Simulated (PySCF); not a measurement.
Donors bound to Ga(F)3. Isolated molecules, 0 K electronic values unless said otherwise. One relaxed conformer stands for each flexible species; it need not be the lowest. Strings in code marks are SMILES.

The numbers are results of PBE-D3(BJ)/def2-TZVP // PBE-D3(BJ)/def2-SVP (PySCF), not measurements. Delta-SCF ions had no search for a lower state. Excitations are Tamm–Dancoff values on a coarser integration grid. The basis has no diffuse functions, so Rydberg states are missing or too high.

```json
[
 {"species": "adduct with N(CH3)3 ([Ga(F)3(N(CH3)3)])", "LUMO (eV)": "-1.29", "vertical ionisation energy (Delta-SCF) (eV)": "[?]", "S1 excitation (TDA) (eV)": "6.69", "HOMO (eV)": "-7.70", "S1 oscillator strength": "0.046"},
 {"species": "adduct with O(CH3)2", "LUMO (eV)": "-1.74", "vertical ionisation energy (Delta-SCF) (eV)": "–", "S1 excitation (TDA) (eV)": "6.41", "HOMO (eV)": "[?]", "S1 oscillator strength": "0.009"},
 {"species": "adduct with pyridine ([Ga(F)3(pyridine)])", "LUMO (eV)": "-3.45", "vertical ionisation energy (Delta-SCF) (eV)": "–", "S1 excitation (TDA) (eV)": "4.49", "HOMO (eV)": "[?]", "S1 oscillator strength": "0.000"},
 {"species": "free base CH3OH (`CO`)", "LUMO (eV)": "–", "vertical ionisation energy (Delta-SCF) (eV)": "10.62", "S1 excitation (TDA) (eV)": "[?]", "HOMO (eV)": "-6.19", "S1 oscillator strength": "0.001"}
]
```

Some entries are withheld; supply them.


- adduct with N(CH3)3 ([Ga(F)3(N(CH3)3)]), vertical ionisation energy (Delta-SCF) (eV): 10.51
- adduct with O(CH3)2, HOMO (eV): -8.02
- adduct with pyridine ([Ga(F)3(pyridine)]), HOMO (eV): -7.93
- free base CH3OH (`CO`), S1 excitation (TDA) (eV): 6.48
